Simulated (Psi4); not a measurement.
**doublet [S2F2]+: levels of theory compared**

Wanted: a comparison of 6 runs (U-r2SCAN/def2-SVPD, UB3LYP/def2-SVPD, UBHLYP/def2-SVPD, UCAM-B3LYP/def2-SVPD, UM06-2X/def2-SVPD, UM06-L/def2-SVPD) of doublet [S2F2]+. 

Program for the calculation: Psi4 1.11.

1 further run of the same task is left out (set aside as unsound or not needed).

## (1) The structure to begin with

[S2F2]+: 4 atoms, total charge +1, spin state doublet. SMILES of the parent species: `FS(F)=S`. The coordinates come from a PBE0-D4/def2-TZVP relaxation. That shape belongs to the parent species and isn't relaxed for this state.

Bond lengths: F1–S2 1.606 Å, S2–F3 1.606 Å, S2–S4 1.859 Å. Angles: F1–S2–F3 92.0°, F1–S2–S4 107.9°, F3–S2–S4 107.9°.

## (2) Energy and gradient at U-r2SCAN/def2-SVPD (run 1)

Contents of job.py:

```python
import psi4

psi4.set_memory('2200 MB')
psi4.set_num_threads(1)
psi4.set_output_file('run.log', False)

geom = psi4.geometry("""
1 2
F
S 1 1.605866
F 2 1.605882 1 92.01851
S 2 1.858539 1 107.91931 3 -109.56975
symmetry c1
no_reorient
no_com
""")

psi4.set_options({
    'basis': 'def2-SVPD',
    'reference': 'uks',
    'puream': True,
    'e_convergence': 1e-09,
    'd_convergence': 1e-08,
    'scf_type': 'pk',
    'dft_radial_points': 99,
    'dft_spherical_points': 590,
    'maxiter': 100,
})

energy_value, wavefunction = psi4.gradient('r2scan', molecule=geom, return_wfn=True)
print('gradient / Eh bohr^-1')
print(energy_value.np.round(6))
print(f'energy = {wavefunction.energy():.10f} Eh')
```

The run is started by

```bash
$ python job.py
```

run.log:

```text
[...]
  Running in c1 symmetry.
[...]
  Nuclear repulsion =  240.671039639156504
[...]
  Multiplicity = 2
[...]
  Nalpha       = 25
  Nbeta        = 24
[...]
    Number of basis functions: 100
[...]
   @UKS iter   1:  -995.03262635508202    6.23776e-01   4.54478e-03 DIIS/ADIIS
[...]
   @UKS iter  14:  -995.11650083033339   -2.50111e-12   6.02796e-09 DIIS
[...]
   @S^2 Observed:                7.587232629E-01
[...]
    Orbital Energies [Eh]
    ---------------------
    Alpha Occupied:
       1A    -89.032059     2A    -88.886486     3A    -24.810696
       4A    -24.810666     5A     -8.342129     6A     -8.216908
       7A     -6.292795     8A     -6.292107     9A     -6.285134
      10A     -6.172009    11A     -6.165606    12A     -6.157565
      13A     -1.484283    14A     -1.426345    15A     -1.130585
      16A     -0.925199    17A     -0.803250    18A     -0.773704
      19A     -0.750888    20A     -0.690830    21A     -0.675322
      22A     -0.651979    23A     -0.614741    24A     -0.580257
      25A     -0.574425
    Alpha Virtual:
[...]
  @UKS Final Energy:  -995.11650083033339
   => Energetics <=
    Nuclear Repulsion Energy =            240.6710396391565041
    One-Electron Energy =               -1841.5102771909043895
    Two-Electron Energy =                 677.5129378969318168
    DFT Exchange-Correlation Energy =     -71.7902011755173817
    Empirical Dispersion Energy =           0.0000000000000000
    VV10 Nonlocal Energy =                  0.0000000000000000
    Total Energy =                       -995.1165008303333934
[...]
 Multipole Moments:
 ------------------------------------------------------------------------------------
     Multipole            Electronic (a.u.)      Nuclear  (a.u.)        Total (a.u.)
 ------------------------------------------------------------------------------------
 L = 1.  Multiply by 2.5417464519 to convert [e a0] to [Debye]
 Dipole X            :          0.5383447           -1.0023556           -0.4640108
 Dipole Y            :         -0.5701876            1.3217785            0.7515909
 Dipole Z            :         -0.5504725            1.2760114            0.7255389
 Magnitude           :                                                    1.1430668
[...]
  -Total Gradient:
     Atom            X                  Y                   Z
    ------   -----------------  -----------------  -----------------
       1       -0.002505395700    -0.005380587321    -0.003423012327
       2       -0.039787487712     0.027158219132     0.026209840271
       3       -0.002505533087    -0.003618435558    -0.005256261745
       4        0.044890073942    -0.018359058565    -0.017723550084
[...]
```

Standard output:

```text
gradient / Eh bohr^-1
[[-0.002505 -0.005381 -0.003423]
 [-0.039787  0.027158  0.02621 ]
 [-0.002506 -0.003618 -0.005256]
 [ 0.04489  -0.018359 -0.017724]]
energy = -995.1165008303 Eh
```

Run time: 1.7 min. Hardware: 1 thread of Intel Xeon Platinum 8175M at 2.50GHz (Skylake/Cascade Lake), shared host; peak memory 1.1 GiB.

## (3) The energy at UB3LYP/def2-SVPD (run 2)

Contents of calc.in:

```
memory 2200 MB

molecule {
  1 2
  F      0.734930     0.336790     1.199050
  S     -0.480890    -0.090070     0.240730
  F      0.313460    -1.382440    -0.286190
  S     -0.567510     1.135710    -1.153590
  symmetry c1
  no_reorient
  no_com
}

set reference uks
set puream true
set e_convergence 1e-09
set d_convergence 1e-08
set scf_type pk
set dft_radial_points 99
set dft_spherical_points 590
set maxiter 100

e, wfn = energy('b3lyp/def2-SVPD', return_wfn=True)
oeprop(wfn, 'WIBERG_LOWDIN_INDICES', 'DIPOLE', 'QUADRUPOLE')
```

The run is started by

```bash
$ psi4 calc.in calc.out -n 1
```

calc.out:

```text
[...]
  Running in c1 symmetry.
[...]
  Nuclear repulsion =  240.671041710624763
[...]
  Multiplicity = 2
[...]
  Nalpha       = 25
  Nbeta        = 24
[...]
    Number of basis functions: 100
[...]
   @UKS iter   1:  -995.16849463861718    6.28396e-01   5.00925e-03 ADIIS/DIIS
[...]
   @UKS iter  14:  -995.27422949038657   -2.14868e-11   8.43231e-09 DIIS
[...]
   @S^2 Observed:                7.559766835E-01
[...]
    Orbital Energies [Eh]
    ---------------------
    Alpha Occupied:
       1A    -89.361722     2A    -89.210341     3A    -25.003875
       4A    -25.003848     5A     -8.431878     6A     -8.303392
       7A     -6.400393     8A     -6.399677     9A     -6.393099
      10A     -6.276255    11A     -6.269370    12A     -6.261267
      13A     -1.527222    14A     -1.467427    15A     -1.171046
      16A     -0.964546    17A     -0.839078    18A     -0.810173
      19A     -0.789745    20A     -0.732009    21A     -0.720010
      22A     -0.695133    23A     -0.646805    24A     -0.605267
      25A     -0.600126
    Alpha Virtual:
[...]
  @UKS Final Energy:  -995.27422949038657
   => Energetics <=
    Nuclear Repulsion Energy =            240.6710417106247633
    One-Electron Energy =               -1841.5356123966682844
    Two-Electron Energy =                 663.5968963099506936
    DFT Exchange-Correlation Energy =     -58.0065551142938958
    Empirical Dispersion Energy =           0.0000000000000000
    VV10 Nonlocal Energy =                  0.0000000000000000
    Total Energy =                       -995.2742294903865741
[...]
 Multipole Moments:
 ------------------------------------------------------------------------------------
     Multipole            Electronic (a.u.)      Nuclear  (a.u.)        Total (a.u.)
 ------------------------------------------------------------------------------------
 L = 1.  Multiply by 2.5417464519 to convert [e a0] to [Debye]
 Dipole X            :         12.7951295          -13.8684922           -1.0733626
 Dipole Y            :        -12.8813774           13.8316425            0.9502652
 Dipole Z            :         11.2800432          -12.0753877           -0.7953445
 Magnitude           :                                                    1.6394158
 L = 2.  Multiply by 1.3450342976 to convert [e a0^2] to [Debye ang]
 Quadrupole XX       :        -74.0683455           52.1324690          -21.9358764
 Quadrupole XY       :         39.3123011          -40.3237906           -1.0114895
[...]
```

Run time: 38 s. Hardware: 1 thread of Intel Xeon Platinum 8175M at 2.50GHz (Skylake/Cascade Lake), shared host; peak memory 0.97 GiB.

Run 3 isn't shown in full; the table further down has it.

## (4) The energy at UCAM-B3LYP/def2-SVPD (run 4)

Contents of f2s2.dat:

```
memory 2200 mb

molecule system {
  1 2
  F
  S 1 1.605866
  F 2 1.605882 1 92.01851
  S 2 1.858539 1 107.91931 3 -109.56975
  symmetry c1
  no_reorient
  no_com
}

set {
  basis                def2-SVPD
  reference            uks
  puream               true
  e_convergence        1e-09
  d_convergence        1e-08
  scf_type             pk
  dft_radial_points    99
  dft_spherical_points 590
  maxiter              100
}

energy('cam-b3lyp')
```

The run is started by

```bash
$ psi4 -i f2s2.dat -o f2s2.out -n 1
```

f2s2.out:

```text
[...]
  Running in c1 symmetry.
[...]
  Nuclear repulsion =  240.671039639156504
[...]
  Multiplicity = 2
[...]
  Nalpha       = 25
  Nbeta        = 24
[...]
    Number of basis functions: 100
[...]
   @UKS iter   1:  -995.06921236679830    6.18158e-01   5.45191e-03 ADIIS/DIIS
[...]
   @UKS iter  16:  -995.21683301245196   -1.38698e-11   7.92308e-09 DIIS
[...]
   @S^2 Observed:                7.576376146E-01
[...]
    Orbital Energies [Eh]
    ---------------------
    Alpha Occupied:
       1A    -89.439555     2A    -89.284444     3A    -25.077863
       4A    -25.077839     5A     -8.509523     6A     -8.378099
       7A     -6.479356     8A     -6.478387     9A     -6.471279
      10A     -6.352114    11A     -6.345149    12A     -6.336548
      13A     -1.608569    14A     -1.546202    15A     -1.254230
      16A     -1.040511    17A     -0.908078    18A     -0.881166
      19A     -0.861423    20A     -0.800794    21A     -0.791073
      22A     -0.764153    23A     -0.710784    24A     -0.665192
      25A     -0.659927
    Alpha Virtual:
[...]
  @UKS Final Energy:  -995.21683301245196
   => Energetics <=
    Nuclear Repulsion Energy =            240.6710396391565041
    One-Electron Energy =               -1841.3574598532418349
    Two-Electron Energy =                 660.1458386983124456
    DFT Exchange-Correlation Energy =     -54.6762514966790789
    Empirical Dispersion Energy =           0.0000000000000000
    VV10 Nonlocal Energy =                  0.0000000000000000
    Total Energy =                       -995.2168330124519571
[...]
 Multipole Moments:
 ------------------------------------------------------------------------------------
     Multipole            Electronic (a.u.)      Nuclear  (a.u.)        Total (a.u.)
 ------------------------------------------------------------------------------------
 L = 1.  Multiply by 2.5417464519 to convert [e a0] to [Debye]
 Dipole X            :          0.5084423           -1.0023556           -0.4939133
 Dipole Y            :         -0.4939767            1.3217785            0.8278018
 Dipole Z            :         -0.4769007            1.2760114            0.7991107
 Magnitude           :                                                    1.2521118
[...]
```

Run time: 52 s. Hardware: 1 thread of Intel Xeon Platinum 8175M at 2.50GHz (Skylake/Cascade Lake), shared host; peak memory 1.1 GiB.

Run 5 isn't shown in full; the table further down has it.

## (5) Energy and gradient at UM06-L/def2-SVPD (run 6)

Contents of f2s2.xyz:

```xyz
4
F2S2
F      0.734930     0.336790     1.199050
S     -0.480890    -0.090070     0.240730
F      0.313460    -1.382440    -0.286190
S     -0.567510     1.135710    -1.153590
```

Contents of job.py:

```python
import psi4

psi4.set_memory(2200000000)
psi4.set_num_threads(1)
psi4.core.set_output_file('psi4.out', False)

with open('f2s2.xyz') as f:
    atoms = ''.join(f.readlines()[2:])
geom = psi4.geometry('1 2\n' + atoms + 'symmetry c1\nno_reorient\nno_com')

psi4.set_options({
    'basis': 'def2-SVPD',
    'reference': 'uks',
    'puream': True,
    'e_convergence': 1e-09,
    'd_convergence': 1e-08,
    'scf_type': 'pk',
    'dft_radial_points': 99,
    'dft_spherical_points': 590,
    'maxiter': 100,
})

e_tot, wfn = psi4.gradient('m06-l', return_wfn=True)
psi4.oeprop(wfn, 'LOWDIN_CHARGES', 'DIPOLE', 'QUADRUPOLE', title='M06-L')
print('gradient / Eh bohr^-1')
print(e_tot.np.round(6))
print(f'energy = {wfn.energy():.10f} Eh')
```

The run is started by

```bash
$ python job.py
```

psi4.out (excerpt; [...] marks lines left out):

```text
[...]
  Running in c1 symmetry.
[...]
  Nuclear repulsion =  240.671041710624763
[...]
  Multiplicity = 2
[...]
  Nalpha       = 25
  Nbeta        = 24
[...]
    Number of basis functions: 100
[...]
   @UKS iter   1:  -995.13153629747933    5.91755e-01   4.65766e-03 ADIIS/DIIS
[...]
   @UKS iter  14:  -995.21595563047742   -1.59162e-12   3.12516e-09 DIIS
[...]
   @S^2 Observed:                7.565163733E-01
[...]
  @UKS Final Energy:  -995.21595563047742
   => Energetics <=
    Nuclear Repulsion Energy =            240.6710417106247633
    One-Electron Energy =               -1841.6613511591335737
    Two-Electron Energy =                 677.6912902798071627
    DFT Exchange-Correlation Energy =     -71.9169364617756486
    Empirical Dispersion Energy =           0.0000000000000000
    VV10 Nonlocal Energy =                  0.0000000000000000
    Total Energy =                       -995.2159556304774242
[...]
  -Total Gradient:
     Atom            X                  Y                   Z
    ------   -----------------  -----------------  -----------------
       1        0.007663260826    -0.000782427410    -0.001105850255
       2       -0.021669769594     0.033064559127    -0.032115401576
       3        0.007628761327    -0.000944678845    -0.001243378118
       4        0.006321275822    -0.031370845197     0.034519274374
[...]
 Multipole Moments:
 ------------------------------------------------------------------------------------
     Multipole            Electronic (a.u.)      Nuclear  (a.u.)        Total (a.u.)
 ------------------------------------------------------------------------------------
 L = 1.  Multiply by 2.5417464519 to convert [e a0] to [Debye]
 Dipole X            :         12.8534484          -13.8684922           -1.0150437
 Dipole Y            :        -12.9352237           13.8316425            0.8964188
 Dipole Z            :         11.3258226          -12.0753877           -0.7495651
 Magnitude           :                                                    1.5478141
 L = 2.  Multiply by 1.3450342976 to convert [e a0^2] to [Debye ang]
 Quadrupole XX       :        -73.8990858           52.1324690          -21.7666167
 Quadrupole XY       :         39.3623488          -40.3237906           -0.9614419
[...]
```

On the terminal:

```text
gradient / Eh bohr^-1
[[ 0.007663 -0.000782 -0.001106]
 [-0.02167   0.033065 -0.032115]
 [ 0.007629 -0.000945 -0.001243]
 [ 0.006321 -0.031371  0.034519]]
energy = -995.2159556305 Eh
```

Wall time 1.7 min (1 thread of Intel Xeon Platinum 8175M at 2.50GHz (Skylake/Cascade Lake), shared host); peak memory 1.1 GiB.

## (6) All runs side by side

| run | level | task | energy (Eh) | HOMO energy (eV) | LUMO energy (eV) | ⟨S²⟩ | wall time |
| --- | --- | --- | --- | --- | --- | --- | --- |
| 1 | U-r2SCAN/def2-SVPD | gradient | -995.116501 | -15.29 | -13.79 | 0.759 | 1.7 min |
| 2 | UB3LYP/def2-SVPD | energy | -995.274229 | -16.01 | -13.32 | 0.756 | 38 s |
| 3 | UBHLYP/def2-SVPD | energy | -995.153534 | -17.42 | -11.86 | 0.760 | 39 s |
| 4 | UCAM-B3LYP/def2-SVPD | energy | -995.216833 | -17.60 | -11.84 | 0.758 | 52 s |
| 5 | UM06-2X/def2-SVPD | gradient | -995.137776 | -17.45 | -12.02 | 0.756 | 1.8 min |
| 6 | UM06-L/def2-SVPD | gradient | -995.215956 | -15.21 | -14.01 | 0.757 | 1.7 min |

## (7) What came out

| quantity | value |
| --- | --- |
| run 6: total energy | -995.21596 Eh |
| run 6: HOMO energy (highest over α and β) | -15.21 eV |
| run 6: LUMO energy (lowest over α and β) | -14.01 eV |
| run 6: ⟨S²⟩ | 0.757 |
| run 6: largest force on an atom | 2.619 eV/Å |

In words: Totals of different functionals can't be ranked against each other. All runs together took 7.4 min, the longest 1.8 min.
